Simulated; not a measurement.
Candidate structures of HfO2, relaxed level by level: HfO2 (P2₁/c, No. 14); HfO2 (P4₂/mnm, No. 136, 6 atoms in the cell; start mp-776532; a measured phase of this formula has another space group); HfO2 (Pbca, No. 61, 24 atoms in the cell; start mp-1858; a measured phase of this formula has another space group); HfO2 (model structure, started from the 3R-MoS2 type, R3m, No. 160, 3 atoms in the cell); HfO2 (model structure, started from the tetragonal ZrO2 type, P4₂/nmc, No. 137, 6 atoms in the cell; like a known high-temperature phase). Levels: LDA (PAW), r²SCAN (PAW).

Task: Rank the structures in energy at 0 K, level by level.

Result: Lowest: LDA, HfO2 (P2₁/c, No. 14); r²SCAN, HfO2 (P2₁/c, No. 14). Energies above the lowest of these candidates, meV/atom:

```
structure                                                                                                                                  LDA  r²SCAN
-----------------------------------------------------------------------------------------------------------------------------------------  ---  ------
HfO2 (P2₁/c, No. 14)                                                                                                                         0       0
HfO2 (Pbca, No. 61, 24 atoms in the cell; start mp-1858; a measured phase of this formula has another space group)                          11      15
HfO2 (P4₂/mnm, No. 136, 6 atoms in the cell; start mp-776532; a measured phase of this formula has another space group)                     78      41
HfO2 (model structure, started from the tetragonal ZrO2 type, P4₂/nmc, No. 137, 6 atoms in the cell; like a known high-temperature phase)   40      48
HfO2 (model structure, started from the 3R-MoS2 type, R3m, No. 160, 3 atoms in the cell)                                                   866     878
```

All these levels agree on the lowest structure. The Pbca structure is itself a known phase of HfO2, made under high pressure; P2₁/c is the phase found at ambient conditions.

Static-lattice energies; unlike cells have unlike k meshes, which leaves some meV/atom of uncertainty, and other structures than these can lie lower.

Note: the relaxation could not lower the start's symmetry, so the cell can be a saddle point above a distorted one.

A model structure was made by putting elements into a prototype or built by hand; it is no filed structure, need not be a known phase, and can be a saddle point held by its symmetry.

A start named mp-… is a Materials Project structure, which need not be a measured phase.
